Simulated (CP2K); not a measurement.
**C2H5O− (ethanolate): PBE/def2-SVPD**

Aim: the energy change on altering one bond length of C2H5O− (ethanolate) at PBE/def2-SVPD, from 2 runs. 

Program for the calculation: CP2K 2026.2.

1 further run of the same task is left out (it didn't finish).

## 1. The system as given

C2H5O− has 8 atoms, charge -1, and is taken as a singlet. As SMILES, `CC[O-]`. The shape is that of a PBE0-D4/def2-TZVPD optimisation.

Bond lengths: C1–C2 1.548 Å, C2–O3 1.325 Å, C1–H4 1.103 Å, C1–H5 1.097 Å, C1–H6 1.097 Å, C2–H7 1.138 Å, C2–H8 1.138 Å. Some angles: C1–C2–O3 114.4°, C1–C2–H7 104.5°, C1–C2–H8 104.5°, O3–C2–H7 114.8°, O3–C2–H8 114.8°, C2–C1–H4 112.2°, C2–C1–H5 109.5°, C2–C1–H6 109.5°, H7–C2–H8 102.5°, H4–C1–H5 108.9°.

## 2. A single-point energy at PBE/def2-SVPD

calc.inp reads:

```
&GLOBAL
  PROJECT calc
  RUN_TYPE ENERGY
  PRINT_LEVEL MEDIUM
&END

&FORCE_EVAL
  METHOD QS
  &DFT
    BASIS_SET_FILE_NAME ./def2_svpd.basis
    POTENTIAL_FILE_NAME POTENTIAL
    CHARGE -1
    MULTIPLICITY 1
    &QS
      METHOD GAPW
      EPS_DEFAULT 1.0E-10
    &END
    &MGRID
      CUTOFF 280
      REL_CUTOFF 50
      NGRIDS 4
    &END
    &POISSON
      PERIODIC NONE
      POISSON_SOLVER WAVELET
    &END
    &SCF
      SCF_GUESS ATOMIC
      EPS_SCF 1.0E-06
      MAX_SCF 50
      &OT ON
        MINIMIZER DIIS
        PRECONDITIONER FULL_ALL
      &END
      &OUTER_SCF
        EPS_SCF 1.0E-06
        MAX_SCF 5
      &END
    &END
    &XC
      &XC_FUNCTIONAL
        &GGA_X_PBE
        &END
        &GGA_C_PBE
        &END
      &END
    &END
    &PRINT
      &MOMENTS
        PERIODIC F
        REFERENCE COM
        MAX_MOMENT 1
      &END
      &MO_CUBES
        NLUMO 1
        NHOMO -1
        WRITE_CUBE F
      &END
      &LOWDIN ON
      &END
      &HIRSHFELD OFF
      &END
      &MO_MOLDEN ON
        NDIGITS 8
        NLUMO 1
      &END
    &END
  &END
  &SUBSYS
    &CELL
      ABC [angstrom] 14.8 14.8 14.8
      PERIODIC NONE
    &END
    &COORD
      C     -0.440680     0.576090    -0.258010
      C      0.455590    -0.573780     0.261950
      O      1.696460    -0.210870     0.553250
      H     -1.463760     0.234370    -0.488810
      H      0.003400     1.006710    -1.163790
      H     -0.492690     1.370710     0.496300
      H      0.369470    -1.383990    -0.532330
      H     -0.127780    -1.019260     1.131420
    &END
    &TOPOLOGY
      &CENTER_COORDINATES
      &END
    &END
    &KIND C
      BASIS_SET def2-SVPD
      POTENTIAL ALL
      LEBEDEV_GRID 194
      RADIAL_GRID 100
    &END
    &KIND O
      BASIS_SET def2-SVPD
      POTENTIAL ALL
      LEBEDEV_GRID 194
      RADIAL_GRID 100
    &END
    &KIND H
      BASIS_SET def2-SVPD
      POTENTIAL ALL
      LEBEDEV_GRID 194
      RADIAL_GRID 100
    &END
  &END
&END
```

Run with:

```bash
$ OMP_NUM_THREADS=1 cp2k.psmp -i calc.inp -o calc.out
```

Output:

```text
CP2K| version string:                                       CP2K version 2026.2
 CP2K| Input file name                                                  calc.inp

 GLOBAL| Basis set file name                                   ./def2_svpd.basis
 GLOBAL| Potential file name                                           POTENTIAL
 GLOBAL| Coordinate file name                                      __STD_INPUT__
 GLOBAL| Method name                                                        CP2K
 GLOBAL| Project name                                                       calc
 GLOBAL| Run type                                                         ENERGY
 GLOBAL| FFT library                                                       FFTW3
 GLOBAL| Diagonalization library                                       ScaLAPACK
 GLOBAL| Global print level                                               MEDIUM
 GLOBAL| Total number of message passing processes                             1
 GLOBAL| Number of threads for this process                                    1
 GLOBAL| CPU model name                                                  UNKNOWN

 CELL| Volume [angstrom^3]:                                          3241.792000
 CELL| Vector a [angstrom]:      14.800     0.000     0.000   |a| =    14.800000
 CELL| Vector b [angstrom]:       0.000    14.800     0.000   |b| =    14.800000
 CELL| Vector c [angstrom]:       0.000     0.000    14.800   |c| =    14.800000
 CELL| Angle (b,c), alpha [degree]:                                    90.000000
 CELL| Angle (a,c), beta  [degree]:                                    90.000000
 CELL| Angle (a,b), gamma [degree]:                                    90.000000
 CELL| Numerically orthorhombic:                                             YES
 CELL| Periodicity                                                          NONE

 GENERATE|  Preliminary Number of Bonds generated:                             0
 GENERATE|  Achieved consistency in connectivity generation.

 DFT| Spin restricted Kohn-Sham (RKS) calculation                            RKS
 DFT| Multiplicity                                                             1
 DFT| Number of spin states                                                    1
 DFT| Charge                                                                  -1
 DFT| Self-interaction correction (SIC)                                       NO
 DFT| Cutoffs: density                                              1.000000E-10
 DFT|          gradient                                             1.000000E-10
 DFT|          tau                                                  1.000000E-10
 DFT|          cutoff_smoothing_range                               0.000000E+00
 DFT| XC density smoothing                                                  NONE
 DFT| XC derivatives                                                          PW

 FUNCTIONAL| GGA_X_PBE:
 FUNCTIONAL| {scale=1.000, spin-unpolarized}
 FUNCTIONAL| GGA_C_PBE:
 FUNCTIONAL| {scale=1.000, spin-unpolarized}

 QS| Method:                                                                GAPW
 QS| Density plane wave grid type                        NON-SPHERICAL FULLSPACE
 QS| Number of grid levels:                                                    4
 QS| Density cutoff [a.u.]:                                                140.0
 QS| Multi grid cutoff [a.u.]: 1) grid level                               140.0
 QS|                           2) grid level                                46.7
 QS|                           3) grid level                                15.6
 QS|                           4) grid level                                 5.2
 QS| Grid level progression factor:                                          3.0
 QS| Relative density cutoff [a.u.]:                                        25.0
 QS| Interaction thresholds: eps_pgf_orb:                                1.0E-05
 QS|                         eps_filter_matrix:                          0.0E+00
 QS|                         eps_core_charge:                            1.0E-12
 QS|                         eps_rho_gspace:                             1.0E-10
 QS|                         eps_rho_rspace:                             1.0E-10
 QS|                         eps_gvg_rspace:                             1.0E-05
 QS|                         eps_ppl:                                    1.0E-02
 QS|                         eps_ppnl:                                   1.0E-07
 QS| GAPW|      One center basis from orbital basis primitives
 QS| GAPW|                   eps_fit:                                    1.0E-04
 QS| GAPW|                   eps_iso:                                    1.0E-12
 QS| GAPW|                   eps_svd:                                    1.0E-08
 QS| GAPW|                   eps_cpc:                                    1.0E-10
 QS| GAPW|   atom-r-grid: quadrature:                                     GC_LOG
 QS| GAPW|      atom-s-grid:  max l :                                          4
 QS| GAPW|      max_l_rho0 :                                                   2

 ATOMIC KIND INFORMATION

  1. Atomic kind: C                                     Number of atoms:       2

     Orbital Basis Set                                                 def2-SVPD

       Number of orbital shell sets:                                           8
[... 184 lines left out ...]
  Step     Update method      Time    Convergence         Total energy    Change
  ------------------------------------------------------------------------------
     1 OT DIIS     0.15E+00    3.7     0.15758575      -150.5808517832 -1.51E+02
     2 OT DIIS     0.15E+00    3.2     0.07476965      -153.4841401363 -2.90E+00
     3 OT DIIS     0.15E+00    3.1     0.04034230      -153.9465866778 -4.62E-01
[... 24 lines of this table left out ...]
    28 OT DIIS     0.15E+00    3.1     0.00000099      -154.1356907348 -4.56E-10

  *** SCF run converged in    28 steps ***

  Electronic density on regular grids:        -20.7285005467        5.2714994533
  Core density on regular grids:               25.0000000000        0.0000000000
  Hard and soft densities (Lebedev):          -79.3248142513      -74.0533148569
  Total Rho_soft + Rho1_hard - Rho1_soft      -25.9999999411
  Total charge density (r-space):              -0.9999999411
  Total Rho_soft + Rho0_soft (g-space):        -1.0000000089

  Overlap energy of the core charge distribution:               0.00000272124406
  Self energy of the core charge distribution:               -138.18798326031791
  Core Hamiltonian energy:                                    -18.38150741992925
  Hartree energy:                                              47.49205841681294
  Exchange-correlation energy:                                 -9.57734107573033

  GAPW| Exc from hard and soft atomic rho1:                   -11.66968629382287
  GAPW| local Eh = 1 center integrals:                        -23.81123382308547

  Total energy:                                              -154.13569073482887

  outer SCF iter =    1 RMS gradient =   0.99E-06 energy =       -154.1356907348
  outer SCF loop converged in   1 iterations or   28 steps

  Using OT eigensolver for additional unoccupied orbitals spin            1
  Lowest Eigenvalues of the unoccupied subspace spin            1
 -----------------------------------------------------
 WARNING : did not converge in ot_eigensolver
 number of iterations          299  exceeded maximum
 current gradient / target gradient   1.0490270014210392E-003  /    1.0000000000000001E-005
       0.16615030

 MO_MOLDEN| Writing      1 unoccupied orbitals to molden file

 !-----------------------------------------------------------------------------!
                     Mulliken Population Analysis

 #  Atom  Element  Kind  Atomic population                           Net charge
       1     C        1          6.020037                             -0.020037
       2     C        1          6.024597                             -0.024597
       3     O        2          8.768416                             -0.768416
[... 4 lines of this table left out ...]
       8     H        3          1.084367                             -0.084367
 # Total charge                             26.000000                 -1.000000

 !-----------------------------------------------------------------------------!

 LOWDIN POPULATION ANALYSIS

 #  Atom  Element  Kind  Atomic population                           Net charge
       1     C        1          5.964529                              0.035471
       2     C        1          6.312494                             -0.312494
       3     O        2          8.513603                             -0.513603
[... 4 lines of this table left out ...]
       8     H        3          1.034946                             -0.034946
 # Total charge                             26.000000                 -1.000000

 ELECTRIC/MAGNETIC MOMENTS
  Reference Point [Bohr]             14.83755666     13.86501123     14.36420673
  Charges
    Electronic=    -26.00000000    Core=    25.00000000    Total=    -1.00000000
  Dipoles are based on the traditional operator.
  Dipole moment [Debye]
    X= -0.2934913E+01 Y=  0.5276889E+00 Z= -0.9928351E+00  Total=      3.1429113

  Eigenvalues of the occupied subspace spin            1
 ---------------------------------------------
     -18.44883095     -9.71583251     -9.69535537     -0.61375199
      -0.44595522     -0.30326592     -0.19627383     -0.17854373
      -0.12907919     -0.10905408     -0.08410016      0.05911082
       0.06363834
 Fermi Energy [eV] :    1.731687

  Using OT eigensolver for additional unoccupied orbitals spin            1
  Lowest Eigenvalues of the unoccupied subspace spin            1
 -----------------------------------------------------
 WARNING : did not converge in ot_eigensolver
 number of iterations          299  exceeded maximum
 current gradient / target gradient   1.0490270026709426E-003  /    1.0000000000000001E-005
       0.16615030

 HOMO - LUMO gap [eV] :    2.789492

 ENERGY| Total FORCE_EVAL ( QS ) energy [hartree]           -154.135690734828870

 MEMORY| Estimated peak process memory [MiB]                                1195

 -------------------------------------------------------------------------------
 ----                             MULTIGRID INFO                            ----
 -------------------------------------------------------------------------------
 count for grid        1:           4089          cutoff [a.u.]          140.00
 count for grid        2:           1307          cutoff [a.u.]           46.67
 count for grid        3:            934          cutoff [a.u.]           15.56
 count for grid        4:            229          cutoff [a.u.]            5.19
 total gridlevel count  :           6559

 -------------------------------------------------------------------------------
 -                                                                             -
 -                                T I M I N G                                  -
 -                                                                             -
 -------------------------------------------------------------------------------
 SUBROUTINE                       CALLS  ASD         SELF TIME        TOTAL TIME
                                MAXIMUM       AVERAGE  MAXIMUM  AVERAGE  MAXIMUM
 CP2K                                 1  1.0    0.106    0.106   91.129   91.129
 qs_energies                          1  2.0    0.000    0.000   90.093   90.093
 scf_env_do_scf                       1  3.0    0.000    0.000   86.745   86.745
 scf_env_do_scf_inner_loop           28  4.0    0.002    0.002   83.032   83.032
 qs_ks_update_qs_env                 29  5.0    0.000    0.000   77.409   77.409
 rebuild_ks_matrix                   28  6.0    0.000    0.000   77.407   77.407
 qs_ks_build_kohn_sham_matrix        28  7.0    0.004    0.004   77.407   77.407
 fft_wrap_pw1pw2                    565 10.1    0.010    0.010   48.924   48.924
 fft_wrap_pw1pw2_140                394 11.4    5.806    5.806   47.444   47.444
 qs_vxc_create                       28  8.0    0.000    0.000   35.332   35.332
 xc_vxc_pw_create                    28  9.0    0.464    0.464   35.332   35.332
 fft3d_s                            566 12.1   23.174   23.174   23.183   23.183
 pw_poisson_solve                    28  8.0    1.383    1.383   22.014   22.014
 xc_pw_derive                       168 11.0    0.002    0.002   21.718   21.718
 xc_rho_set_and_dset_create          28 10.0    0.324    0.324   18.779   18.779
 -------------------------------------------------------------------------------

 -------------------------------------------------------------------------------
```

Run time: 92 s. Hardware: 1 thread of Arm Neoverse V1, shared host; peak memory 1.3 GiB.

(Continued in part 2 of 2.)
